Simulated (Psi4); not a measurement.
# C3H4F2 (SMILES C/C(F)=C\F) at TPSSh/6-31G(d) (spherical functions), part 2 of 2

Psi4 1.11. Earlier steps stand in the parts before.

### Step 3. The distorted shape

Input file c3h4f2.in:

```
memory 2200 MB

molecule molecule1 {
  C
  C 1 1.475545
  F 2 1.345748 1 114.44347
  C 2 1.5213 3 117.14211 1 -179.99981
  F 4 1.339409 2 120.89606 3 -179.99975
  H 1 1.088903 2 110.27073 3 -179.93651
  H 1 1.093322 6 109.00429 2 121.28597
  H 1 1.093431 6 109.00441 7 117.43614
  H 4 1.081599 5 114.55692 2 179.9961
  symmetry c1
  no_reorient
  no_com
}

set basis 6-31G*
set puream true
set e_convergence 1e-09
set d_convergence 1e-08
set scf_type pk
set dft_radial_points 99
set dft_spherical_points 590

energy_value, wavefunction = gradient('tpssh', return_wfn=True)
oeprop(wavefunction, 'MULLIKEN_CHARGES', 'QUADRUPOLE', 'DIPOLE')
```

On the command line:

```bash
$ psi4 c3h4f2.in c3h4f2.out -n 1
```

c3h4f2.out:

```text
Psi4 1.11 release

gradient() will perform analytic gradient computation.

   => Loading Basis Set <=

    Name: 6-31G*
    Role: ORBITAL
    Keyword: BASIS

         ---------------------------------------------------------
                                   SCF
                              RKS Reference
                        1 Threads,   2098 MiB Core
         ---------------------------------------------------------

  ==> Geometry <==

    Molecular point group: c1
    Full point group: C1

    Geometry (in Angstrom), charge = 0, multiplicity = 1:

       Center              X                  Y                   Z               Mass
    ------------   -----------------  -----------------  -----------------  -----------------
         C           -0.000003489768    -0.494554844523    -1.598786771481    12.000000000000
         C           -0.000003489768    -0.494554844523    -0.123241771481    12.000000000000
         F           -0.000003489768    -1.719683422515     0.433622347396    18.998403162730
         C            0.000000999507     0.697440152126     0.822010373686    12.000000000000
         F           -0.000003724663     1.950468883557     0.348792170879    18.998403162730
         H            0.001128402823     0.526907461155    -1.976044270156     1.007825032230
         H           -0.883989993580    -1.013540440171    -1.979016712797     1.007825032230
         H            0.882993785161    -1.015509020056    -1.978936625122     1.007825032230
         H            0.000075007270     0.624488873126     1.901146371703     1.007825032230

  Running in c1 symmetry.

  Rotational constants: A =      0.29429  B =      0.11306  C =      0.08295 [cm^-1]
  Rotational constants: A =   8822.56636  B =   3389.56220  C =   2486.67945 [MHz]
  Nuclear repulsion =  167.020981953439986

  Charge       = 0
  Multiplicity = 1
  Electrons    = 40
  Nalpha       = 20
  Nbeta        = 20

  ==> Algorithm <==

  SCF Algorithm Type is PK.
  DIIS enabled.
  MOM disabled.
  Fractional occupation disabled.
  Guess Type is SAD.
  Energy threshold   = 1.00e-09
  Density threshold  = 1.00e-08
  Integral threshold = 1.00e-12

  ==> Primary Basis <==

  Basis Set: 6-31G*
    Blend: 6-31G*
    Number of shells: 38
    Number of basis functions: 78
    Number of Cartesian functions: 83
    Spherical Harmonics?: true
    Max angular momentum: 2

  ==> DFT Potential <==

   => LibXC <=

    Version 7.1.2

   => Composite Functional: TPSSH <=

    TPSSh Hyb-GGA Exchange-Correlation Functional

    Deriv               =              1
    GGA                 =           TRUE
    Meta                =           TRUE

    Exchange Hybrid     =           TRUE
    MP2 Hybrid          =          FALSE

   => Exchange Functionals <=

    0.9000   Tao, Perdew, Staroverov & Scuseria

   => Exact (HF) Exchange <=

    0.1000               HF

   => Correlation Functionals <=

    1.0000   Tao, Perdew, Staroverov & Scuseria

   => LibXC Density Thresholds  <==

    XC_HYB_MGGA_XC_TPSSH:  1.00E-15

   => Molecular Quadrature <=

    Radial Scheme          =       TREUTLER
    Pruning Scheme         =           NONE
    Nuclear Scheme         =       TREUTLER

    Blocking Scheme        =         OCTREE
    BS radius alpha        =              1
    Pruning alpha          =              1
    Radial Points          =             99
    Spherical Points       =            590
    Total Points           =         495266
    Total Blocks           =           3558
    Max Points             =            256
    Max Functions          =             76
    Weights Tolerance      =       1.00E-15

  ==> Integral Setup <==

  Using in-core PK algorithm.
   Calculation information:
      Number of atoms:                   9
      Number of AO shells:              38
      Number of primitives:             91
      Number of atomic orbitals:        83
      Number of basis functions:        78

      Integral cutoff                 1.00e-12
      Number of threads:                 1

  Performing in-core PK
  Using 9495642 doubles for integral storage.
  We computed 252926 shell quartets total.
  Whereas there are 274911 unique shell quartets.

  ==> DiskJK: Disk-Based J/K Matrices <==

    J tasked:                  Yes
    K tasked:                  Yes
    wK tasked:                  No
    Memory [MiB]:              282
    Schwarz Cutoff:          1E-12

  Cached 50.0% of DFT collocation blocks in 1.130 [GiB].

  Minimum eigenvalue in the overlap matrix is 5.4648696010E-03.
  Reciprocal condition number of the overlap matrix is 1.1674542043E-03.
    Using symmetric orthogonalization.

  ==> Pre-Iterations <==

  SCF Guess: Superposition of Atomic Densities via on-the-fly atomic UHF (no occupation information).

   -------------------------
    Irrep   Nso     Nmo
   -------------------------
     A         78      78
   -------------------------
    Total      78      78
   -------------------------

  ==> Iterations <==

                        Total Energy        Delta E     RMS |[F,P]|

   @RKS iter SAD:  -315.71603491335998   -3.15716e+02   0.00000e+00
   @RKS iter   1:  -316.18086596144883   -4.64831e-01   7.20872e-03 ADIIS/DIIS
   @RKS iter   2:  -316.17610542459050    4.76054e-03   6.98246e-03 ADIIS/DIIS
   @RKS iter   3:  -316.33288143377843   -1.56776e-01   1.36243e-03 ADIIS/DIIS
   @RKS iter   4:  -316.33656023837398   -3.67880e-03   8.66287e-04 ADIIS/DIIS
   @RKS iter   5:  -316.33907062470320   -2.51039e-03   1.93662e-04 ADIIS/DIIS
   @RKS iter   6:  -316.33915649818738   -8.58735e-05   5.65170e-05 DIIS
   @RKS iter   7:  -316.33916276129298   -6.26311e-06   1.32800e-05 DIIS
   @RKS iter   8:  -316.33916323741755   -4.76125e-07   1.45034e-06 DIIS
   @RKS iter   9:  -316.33916324142479   -4.00723e-09   9.39634e-07 DIIS
   @RKS iter  10:  -316.33916324326060   -1.83582e-09   1.49691e-07 DIIS
   @RKS iter  11:  -316.33916324330937   -4.87717e-11   9.87296e-09 DIIS
  Energy and wave function converged.

  ==> Post-Iterations <==

   Electrons on quadrature grid:
      Ntotal   =   40.0000003927 ; deviation = 3.927e-07

    Orbital Energies [Eh]
    ---------------------

    Doubly Occupied:

       1A    -24.623366     2A    -24.622074     3A    -10.221480
       4A    -10.210434     5A    -10.132051     6A     -1.195276
       7A     -1.192318     8A     -0.756310     9A     -0.670324
      10A     -0.572781    11A     -0.502676    12A     -0.490662
      13A     -0.448982    14A     -0.443870    15A     -0.420169
      16A     -0.397791    17A     -0.390282    18A     -0.374053
      19A     -0.324341    20A     -0.197587

    Virtual:

      21A     -0.014279    22A      0.094170    23A      0.115619
      24A      0.127309    25A      0.160925    26A      0.170570
      27A      0.200563    28A      0.280333    29A      0.313403
      30A      0.512470    31A      0.525167    32A      0.543939
      33A      0.563893    34A      0.570531    35A      0.601655
      36A      0.659079    37A      0.691992    38A      0.748074
      39A      0.866388    40A      0.870309    41A      0.887882
      42A      0.950586    43A      0.974070    44A      1.012818
      45A      1.192003    46A      1.193880    47A      1.237520
      48A      1.246526    49A      1.290380    50A      1.335878
      51A      1.375606    52A      1.407140    53A      1.449354
      54A      1.509945    55A      1.616770    56A      1.707816
      57A      1.749755    58A      1.767881    59A      1.817556
      60A      1.833436    61A      1.897891    62A      1.928299
      63A      1.943221    64A      1.966738    65A      2.018374
      66A      2.147090    67A      2.167600    68A      2.192719
      69A      2.252799    70A      2.293145    71A      2.380372
      72A      2.456757    73A      2.475950    74A      2.520667
      75A      2.809696    76A      2.845619    77A      3.064101
      78A      3.097861

    Final Occupation by Irrep:
              A
    DOCC [    20 ]
    NA   [    20 ]
    NB   [    20 ]

  @RKS Final Energy:  -316.33916324330937

   => Energetics <=

    Nuclear Repulsion Energy =            167.0209819534399855
    One-Electron Energy =                -766.4238184046523656
    Two-Electron Energy =                 318.0003359374823617
    DFT Exchange-Correlation Energy =     -34.9366627295793819
    Empirical Dispersion Energy =           0.0000000000000000
    VV10 Nonlocal Energy =                  0.0000000000000000
    Total Energy =                       -316.3391632433093719

Computation Completed

Properties will be evaluated at   0.000000,   0.000000,   0.000000 [a0]

Properties computed using the SCF density matrix

 Multipole Moments:

 ------------------------------------------------------------------------------------
     Multipole            Electronic (a.u.)      Nuclear  (a.u.)        Total (a.u.)
 ------------------------------------------------------------------------------------

 L = 1.  Multiply by 2.5417464519 to convert [e a0] to [Debye]
 Dipole X            :         -0.0002008            0.0002011            0.0000003
 Dipole Y            :          0.9625792           -1.0404855           -0.0779063
 Dipole Z            :          4.2675608           -4.5187690           -0.2512082
 Magnitude           :                                                    0.2630113

 ------------------------------------------------------------------------------------

	total time  =         23 seconds =       0.38 minutes

         ------------------------------------------------------------
                                   SCF GRAD
         ------------------------------------------------------------

  ==> Geometry <==

    Molecular point group: c1
    Full point group: C1

    Geometry (in Angstrom), charge = 0, multiplicity = 1:

       Center              X                  Y                   Z               Mass
    ------------   -----------------  -----------------  -----------------  -----------------
         C           -0.000003489768    -0.494554844523    -1.598786771481    12.000000000000
         C           -0.000003489768    -0.494554844523    -0.123241771481    12.000000000000
         F           -0.000003489768    -1.719683422515     0.433622347396    18.998403162730
         C            0.000000999507     0.697440152126     0.822010373686    12.000000000000
         F           -0.000003724663     1.950468883557     0.348792170879    18.998403162730
         H            0.001128402823     0.526907461155    -1.976044270156     1.007825032230
         H           -0.883989993580    -1.013540440171    -1.979016712797     1.007825032230
         H            0.882993785161    -1.015509020056    -1.978936625122     1.007825032230
         H            0.000075007270     0.624488873126     1.901146371703     1.007825032230

  Nuclear repulsion =  167.020981953439986

  ==> Basis Set <==

  Basis Set: 6-31G*
    Blend: 6-31G*
    Number of shells: 38
    Number of basis functions: 78
    Number of Cartesian functions: 83
    Spherical Harmonics?: true
    Max angular momentum: 2

  ==> DirectJKGrad: Integral-Direct SCF Gradients <==

    Gradient:                    1
    J tasked:                  Yes
    K tasked:                  Yes
    wK tasked:                  No
    Integrals threads:           1
    Schwarz Cutoff:          1E-12

  ==> DFT Potential <==

   => LibXC <=

    Version 7.1.2

   => Composite Functional: TPSSH <=

    TPSSh Hyb-GGA Exchange-Correlation Functional

    Deriv               =              1
    GGA                 =           TRUE
    Meta                =           TRUE

    Exchange Hybrid     =           TRUE
    MP2 Hybrid          =          FALSE

   => Exchange Functionals <=

    0.9000   Tao, Perdew, Staroverov & Scuseria

   => Exact (HF) Exchange <=

    0.1000               HF

   => Correlation Functionals <=

    1.0000   Tao, Perdew, Staroverov & Scuseria

   => LibXC Density Thresholds  <==

    XC_HYB_MGGA_XC_TPSSH:  1.00E-15

   => Molecular Quadrature <=

    Radial Scheme          =       TREUTLER
    Pruning Scheme         =           NONE
    Nuclear Scheme         =       TREUTLER

    Blocking Scheme        =         OCTREE
    BS radius alpha        =              1
    Pruning alpha          =              1
    Radial Points          =             99
    Spherical Points       =            590
    Total Points           =         495266
    Total Blocks           =           3558
    Max Points             =            256
    Max Functions          =             76
    Weights Tolerance      =       1.00E-15

  -Total Gradient:
     Atom            X                  Y                   Z
    ------   -----------------  -----------------  -----------------
       1       -0.000057599153    -0.004491387473     0.000942231334
       2       -0.000008168419    -0.101300085559    -0.081702714859
       3        0.000004855193     0.000989874790    -0.005082808802
       4       -0.000002577505     0.102858210313     0.076868196735
       5       -0.000000921645    -0.001817191484     0.005078598471
       6        0.000001692402    -0.002383571619     0.000836265204
       7        0.002094633646     0.001469423804     0.001652948299
       8       -0.002033958791     0.001433979654     0.001622947181
       9        0.000002060269     0.003285594895    -0.000219803405

	total time  =          4 seconds =       0.07 minutes

Properties will be evaluated at   0.000000,   0.000000,   0.000000 [a0]
OEProp: No title given, name of density matrix used for the following properties is 'SCF density'

 Multipole Moments:

 ------------------------------------------------------------------------------------
     Multipole            Electronic (a.u.)      Nuclear  (a.u.)        Total (a.u.)
 ------------------------------------------------------------------------------------

 L = 1.  Multiply by 2.5417464519 to convert [e a0] to [Debye]
 Dipole X            :         -0.0002008            0.0002011            0.0000003
 Dipole Y            :          0.9625792           -1.0404855           -0.0779063
 Dipole Z            :          4.2675608           -4.5187690           -0.2512082
 Magnitude           :                                                    0.2630113

 L = 2.  Multiply by 1.3450342976 to convert [e a0^2] to [Debye ang]
 Quadrupole XX       :        -26.7023102            5.5748522          -21.1274580
 Quadrupole XY       :          0.0003639           -0.0002629            0.0001010
 Quadrupole XZ       :          0.0002324           -0.0001045            0.0001279
 Quadrupole YY       :       -271.0655331          247.9549245          -23.1106086
 Quadrupole YZ       :        -42.2282215           43.2908525            1.0626310
 Quadrupole ZZ       :       -152.2331089          134.3470908          -17.8860181
 Traceless XX        :        123.2980072         -123.7174370           -0.4194298
 Traceless YY        :       -121.0652157          118.6626353           -2.4025804
 Traceless ZZ        :         -2.2327915            5.0548016            2.8220102

 ------------------------------------------------------------------------------------
  Mulliken Charges: (a.u.)
   Center  Symbol    Alpha    Beta     Spin     Total
       1     C     3.28186  3.28186  0.00000 -0.56373
       2     C     2.83685  2.83685  0.00000  0.32630
       3     F     4.64959  4.64959  0.00000 -0.29917
       4     C     2.97098  2.97098  0.00000  0.05804
       5     F     4.63997  4.63997  0.00000 -0.27995
       6     H     0.40250  0.40250  0.00000  0.19499
       7     H     0.40372  0.40372  0.00000  0.19256
       8     H     0.40374  0.40374  0.00000  0.19252
       9     H     0.41078  0.41078  0.00000  0.17844

   Total alpha = 20.00000, Total beta = 20.00000, Total charge = -0.00000

    Psi4 run time: 0:00:27.26
```

Run time: 28 s. Hardware: 1 thread of Intel Xeon 6975P-C (Granite Rapids), shared host; peak memory 1.5 GiB.

### Step 4. Results

The summary covers parts 1 to 2.

At TPSSh/6-31G* (spherical functions):

```
                                                         quantity          value
                                        first shape: total energy  -316.36683 Eh
                                       first shape: dipole moment         0.58 D
                                         first shape: HOMO energy       -5.99 eV
                                         first shape: LUMO energy        0.63 eV
                                       first shape: HOMO–LUMO gap        6.62 eV
                            first shape: largest force on an atom     0.671 eV/Å
                                    distorted shape: total energy  -316.33916 Eh
                                   distorted shape: dipole moment         0.67 D
                                     distorted shape: HOMO energy       -5.38 eV
                                     distorted shape: LUMO energy       -0.39 eV
                                   distorted shape: HOMO–LUMO gap        4.99 eV
                        distorted shape: largest force on an atom     6.692 eV/Å
energy change with the C2–C4 bond stretched from 1.323 to 1.521 Å       0.753 eV
```

What this shows: With the C2–C4 bond stretched from 1.323 to 1.521 Å the energy rises by 0.75 eV (17.4 kcal/mol). The first shape isn't relaxed at this level, so the change isn't measured from a minimum. The largest force (first shape) is 0.67 eV/Å: the shape isn't a stationary point for this species at this level.
